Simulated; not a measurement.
Input file for the program: R-PBE0/def2-TZVPPD on CH4 (SMILES C) with ghost functions. Files ending in .json are basis or fitting sets from the Basis Set Exchange.

Input:
```yaml
crystal:
  periodic: [false, false, false]
  atoms:
    - {symbol: C, position_ang: [0.02467954, -0.04913245, -0.08080792]}
    - {symbol: H, position_ang: [0.96421579, 0.39517783, 0.24492148]}
    - {symbol: H, position_ang: [-0.07877942, -1.04060640, 0.35789737]}
    - {symbol: H, position_ang: [-0.80434320, 0.57914786, 0.24195607]}
    - {symbol: H, position_ang: [0.01840399, -0.12948199, -1.16684915]}
basis:
  gaussian:
    orbitals: def2-TZVPPD.json
    ghost_atoms:
      - {symbol: N, position_ang: [0.07010708, -0.40642326, 3.51923258]}
      - {symbol: N, position_ang: [-0.19425295, 0.65123463, 3.48366871]}
hamiltonian:
  xc: {name: PBE0}
scf: {lower_state_search: off}
```

Program output:

```
WARN dft: RAYON_NUM_THREADS=2 ignored (pool sized by the plan → 2); use --threads N
Functional definition: PBE0
these checks for a lower state are left out or cut short: stability, starts, cluster_reference, orbital_swaps, neighbouring_geometries, increment
integrals: 0.05 GiB planned
764 factors; their error is unknown
mean field: 0.58 GiB planned
mean field evaluation 1: about -1096.8660 eV, gradient 4.5e1 eV
mean field evaluation 2: about -1096.1766 eV, gradient 4.5e1 eV
mean field evaluation 4: about -1101.4016 eV, gradient 4.6e-2 eV
mean field evaluation 8: about -1101.3931 eV, gradient 1.4e-3 eV
mean field -1101.39313887 eV, -40.4754513023 hartree, gradient 2.2e-6 eV, S^2 0.000000; 0 other end points of the search recorded, 0 dependent functions left out
reference -1101.39316111 eV, -40.4754521197 hartree; 5, 5 occupied and 174, 174 virtual orbitals, 764 factors
Total energy: -1101.39316111 eV, -40.4754521197 hartree
Checks for a lower state left out: stability, starts, cluster_reference, orbital_swaps, neighbouring_geometries, increment
```

The run converged.

Cost: around 1.6 core-seconds (rough).
